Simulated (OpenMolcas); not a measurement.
# One shape, several levels: AlH3 (SMILES [AlH3])

Aim: a comparison of 3 runs (HF/pcseg-0, ACPF/pcseg-0, CISD/pcseg-0) of AlH3. 

The results are computed with OpenMolcas 26.06.

## 1. Starting point

The species is AlH3 (4 atoms), meant as a singlet with charge 0. SMILES: `[AlH3]`. The Al1–H3 distance was set to 2.775 Å, away from the relaxed value. At this shape the atoms don't form one bonded unit as the SMILES string has it.

Bond lengths: Al1–H2 1.586 Å, Al1–H4 1.586 Å. Angles: H2–Al1–H4 120.0°.

## 2. A single-point energy at HF/pcseg-0 (run 1)

File job.input:

```
&GATEWAY
 BasLib
 $CurrDir
 Coord
 4
 bohr
 Al     1.94565068     1.13026787    -0.16582725
 H      3.11633601     2.42605308     2.26946281
 H     -2.53374479    -1.57225214     0.19861022
 H      3.33592219     1.37687713    -2.80917615
 Basis
 pcseg-0
 Group
 NoSym

&SEWARD

&SCF
 Thresholds
 1e-10 1e-07 1e-07 1e-05
 PrOrbitals
 1 1
```

The basis set pcseg-0 is read from a file made from the Basis Set Exchange's data (not shown).

On the command line:

```bash
export MOLCAS_MEM=1860
pymolcas job.input > job.log
```

Output:

```text
--- Start Module: gateway ---
[...]
--- Stop Module: gateway /rc=_RC_ALL_IS_WELL_ ---
--- Start Module: seward ---
[...]
      Basis functions           19
--- Stop Module: seward /rc=_RC_ALL_IS_WELL_ ---
--- Start Module: scf ---
[...]
       Convergence after   9 Iterations
[...]
::    Total SCF energy                               -243.1947736711
[...]
      Total spin, S                                     0.0000000000
[...]
      Total electronic charge=   16.000000
      Total            charge=   -0.000000
[...]
      Dipole Moment (debye):
      Origin of the operator (angstrom)=    0.9955    0.5775   -0.0850
                   X=  2.0729E+00               Y=  1.2530E+00               Z= -1.6888E-01           Total=  2.4280E+00
      Quadrupole Moment (debye*angstrom):
[...]
--- Stop Module: scf /rc=_RC_ALL_IS_WELL_ ---
[...]
```

Wall time 1.6 s (1 thread of Arm Neoverse V1, shared host); peak memory 0.37 GiB.

## 3. The energy at ACPF/pcseg-0 (run 2)

File job.inp:

```
&GATEWAY
  BasLib = $CurrDir
  Coord
  4
  bohr
  Al     1.94565068     1.13026787    -0.16582725
  H      3.11633601     2.42605308     2.26946281
  H     -2.53374479    -1.57225214     0.19861022
  H      3.33592219     1.37687713    -2.80917615
  Basis = pcseg-0
  Group = NoSym

&SEWARD

&SCF
  Thresholds = 1e-10 1e-07 1e-07 1e-05
  PrOrbitals = 1 1

&MOTRA
  Frozen = 5

&GUGA
  Electrons = 6
  Spin = 1
  Inactive = 3
  Active = 0
  CIAll = 1

&CPF
  ACPF
```

The basis set pcseg-0 is read from a file made from the Basis Set Exchange's data (not shown).

On the command line:

```bash
export MOLCAS_MEM=1860
pymolcas job.inp > job.log
```

Output:

```text
--- Start Module: gateway ---
[...]
--- Stop Module: gateway /rc=_RC_ALL_IS_WELL_ ---
[...]
      Basis functions           19
[...]
       Convergence after   9 Iterations
[...]
::    Total SCF energy                               -243.1947736711
[...]
      Total spin, S                                     0.0000000000
[...]
      *** WARNING: Default frozen orbitals is overwritten by user input.
      *** Default values:   2
[...]
--- Start Module: guga ---
[...]
--- Stop Module: guga /rc=_RC_ALL_IS_WELL_ ---
--- Start Module: cpf ---
[...]
      Active orbitals                            0       0
[...]
      Spin quantum number                      0.0
[...]
     FINAL ACPF ENERGY        -243.28281370
     FINAL CORRELATION ENERGY   -0.08804003  REFERENCE ENERGY    -243.19477367
[...]
      Title:  ACPF natural orbitals
[...]
      Total electronic charge=   16.000000
      Total            charge=    0.000000
[...]
      Dipole Moment (debye):
      Origin of the operator (angstrom)=    0.9955    0.5775   -0.0850
                   X=  5.4479E-01               Y=  3.3027E-01               Z= -4.4470E-02           Total=  6.3863E-01
      Quadrupole Moment (debye*angstrom):
[...]
--- Stop Module: cpf /rc=_RC_ALL_IS_WELL_ ---
[...]
```

Wall time 1.7 s (1 thread of Arm Neoverse V1, shared host); peak memory 0.37 GiB.

## 4. A single-point energy at CISD/pcseg-0 (run 3)

File job.inp:

```
&GATEWAY
 BasLib=$CurrDir
 Coord
 4
 bohr
 Al     1.94565068     1.13026787    -0.16582725
 H      3.11633601     2.42605308     2.26946281
 H     -2.53374479    -1.57225214     0.19861022
 H      3.33592219     1.37687713    -2.80917615
 Basis=pcseg-0
 Group=NoSym

&SEWARD

&SCF
 Thresholds=1e-10 1e-07 1e-07 1e-05
 PrOrbitals=1 1

&MOTRA
 Frozen=5

&GUGA
 Electrons=6
 Spin=1
 Inactive=3
 Active=0
 CIAll=1

&CPF
 SDCI
```

The basis set pcseg-0 is read from a file made from the Basis Set Exchange's data (not shown).

On the command line:

```bash
export MOLCAS_MEM=1860
pymolcas job.inp > job.log
```

Output:

```text
--- Start Module: gateway ---
[...]
--- Stop Module: gateway /rc=_RC_ALL_IS_WELL_ ---
[...]
      Basis functions           19
[...]
       Convergence after   9 Iterations
[...]
::    Total SCF energy                               -243.1947736711
[...]
      Total spin, S                                     0.0000000000
[...]
      *** WARNING: Default frozen orbitals is overwritten by user input.
      *** Default values:   2
[...]
--- Start Module: guga ---
[...]
--- Stop Module: guga /rc=_RC_ALL_IS_WELL_ ---
--- Start Module: cpf ---
[...]
      Active orbitals                            0       0
[...]
      Spin quantum number                      0.0
[...]
     FINAL CI ENERGY          -243.27509117
     FINAL CORRELATION ENERGY   -0.08031750  REFERENCE ENERGY    -243.19477367
[...]
     REL. CI ENERGY           -243.27509117
[...]
      Total electronic charge=   16.000000
      Total            charge=    0.000000
[...]
      Dipole Moment (debye):
      Origin of the operator (angstrom)=    0.9955    0.5775   -0.0850
                   X=  1.0873E+00               Y=  6.5784E-01               Z= -8.8643E-02           Total=  1.2739E+00
      Quadrupole Moment (debye*angstrom):
[...]
--- Stop Module: cpf /rc=_RC_ALL_IS_WELL_ ---
[...]
```

Wall time 1.6 s (1 thread of Arm Neoverse V1, shared host); peak memory 0.37 GiB.

## 5. Overview of the runs

```
run         level  frozen core orbitals  energy (Eh)  dipole moment (D) of the reference  HOMO energy (eV)  LUMO energy (eV)  wall time
  1    HF/pcseg-0                     –  -243.194774                                2.43             -8.79              0.28      1.6 s
  2  ACPF/pcseg-0                     5  -243.282814                                2.43             -8.79              0.28      1.7 s
  3  CISD/pcseg-0                     5  -243.275091                                2.43             -8.79              0.28      1.6 s
```

## 6. Outcome

| quantity | value |
| --- | --- |
| run 3: total energy | -243.27509 Eh |
| run 3: dipole moment (mean-field density) | 2.43 D |
| run 3: HOMO energy (Hartree–Fock orbitals) | -8.79 eV |
| run 3: LUMO energy (Hartree–Fock orbitals) | 0.28 eV |
| run 3: HOMO–LUMO gap (Hartree–Fock orbitals) | 9.07 eV |
| run 3: correlation energy (5 core orbitals frozen) | -80.3 mEh |

**Reading.** Below the HF energy at the same shape and in the same basis (pcseg-0): ACPF -88.0 mEh; CISD -80.3 mEh. All runs together took 4.9 s, the longest 1.7 s.
